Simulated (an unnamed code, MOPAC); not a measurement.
Gas-phase reaction in SMILES: O=C=C -> [CH-]=C=O + H+

Wanted: gas-phase deprotonation energy (enthalpy at 298 K), in kcal/mol. Conventions: valence correlation only; PM7 with its own dispersion and hydrogen-bond terms; no dispersion term unless named; non-relativistic; spin-orbit terms left out. CBS(X,Y): correlation extrapolated as X^-3; Hartree-Fock from the larger set. [CCSD(T)-MP2]/basis is that difference in the basis named. Ab initio and DFT rows: single points at B3LYP-D3(BJ) geometries (unnamed code), with unscaled harmonic terms from B3LYP/6-31G* at its own minima. Semi-empirical rows: MOPAC heats of formation at their own minima for 298 K, the proton's as measured. Anions need diffuse functions, which STO-3G, LANL2DZ, def2-SVP, cc-pVDZ and Pople sets without + lack.

```
species    coefficient  E at HF/3-21G (unnamed code), Eh  E at PBE0/def2-TZVPD (unnamed code), Eh  H(298 K) - E, kcal/mol  heat of formation at PM7 (MOPAC), kcal/mol
---------  -----------  --------------------------  ---------------------------------  ----------------------  ------------------------------------------
C=C=O               -1                  -150.87618                         -152.48872                   22.72                                      -18.47
[CH-]=C=O           +1                  -150.24607                         -151.89161                   14.73                                      -20.89
H+                  +1                     0.00000                            0.00000                    1.48                                      365.69
```

Coupled cluster (unnamed code) is a level with limits of its own, used here on species with T1 under 0.025 (0.045 for open shells) and stable references: RI-MP2/CBS(aug-cc-pVTZ,aug-cc-pVQZ)+[CCSD(T)-MP2]/aug-cc-pVTZ. Value to compare with, RI-MP2/CBS(aug-cc-pVTZ,aug-cc-pVQZ)+[CCSD(T)-MP2]/aug-cc-pVTZ (unnamed code): 365.8 kcal/mol. 1 Eh = 627.5095 kcal/mol.

### Question
Work the quantity out at each level, and compare with RI-MP2/CBS(aug-cc-pVTZ,aug-cc-pVQZ)+[CCSD(T)-MP2]/aug-cc-pVTZ (unnamed code).

### Answer

- HF/3-21G: the sum of coefficient times E is 0.63011 Eh, or 395.40 kcal/mol; the thermal terms add -6.51. Result: 388.9 kcal/mol. Its difference against RI-MP2/CBS(aug-cc-pVTZ,aug-cc-pVQZ)+[CCSD(T)-MP2]/aug-cc-pVTZ (unnamed code) is 23.1 kcal/mol.
- PBE0/def2-TZVPD: the sum of coefficient times E is 0.59711 Eh, or 374.69 kcal/mol; the thermal terms add -6.51. Result: 368.2 kcal/mol. Its difference against RI-MP2/CBS(aug-cc-pVTZ,aug-cc-pVQZ)+[CCSD(T)-MP2]/aug-cc-pVTZ (unnamed code) is 2.4 kcal/mol.
- PM7: the sum of coefficient times heat of formation is 363.27 kcal/mol; it needs no thermal term. Its difference against RI-MP2/CBS(aug-cc-pVTZ,aug-cc-pVQZ)+[CCSD(T)-MP2]/aug-cc-pVTZ (unnamed code) is -2.5 kcal/mol.
